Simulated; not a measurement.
The gradient vanishes at this geometry of BH3 (point group D3h).

```xyz
4

B      0.0000     0.0000     0.0000
H     -1.1555    -0.0984    -0.2609
H      0.4442    -0.5587     0.9504
H      0.7113     0.6571    -0.6894
```
Charge 0, spin multiplicity 1.

Problem. Is this stationary point a minimum or a saddle point for CAM-B3LYP/def2-TZVP, unrestricted? Give the evidence from the Hessian.

Solution. Minimum. Vibrational wavenumbers (cm⁻¹): 1164, 1209, 1209, 2579, 2714, 2714. No other multiplicity that converged ends lower. At this point <S²> = 0.00.
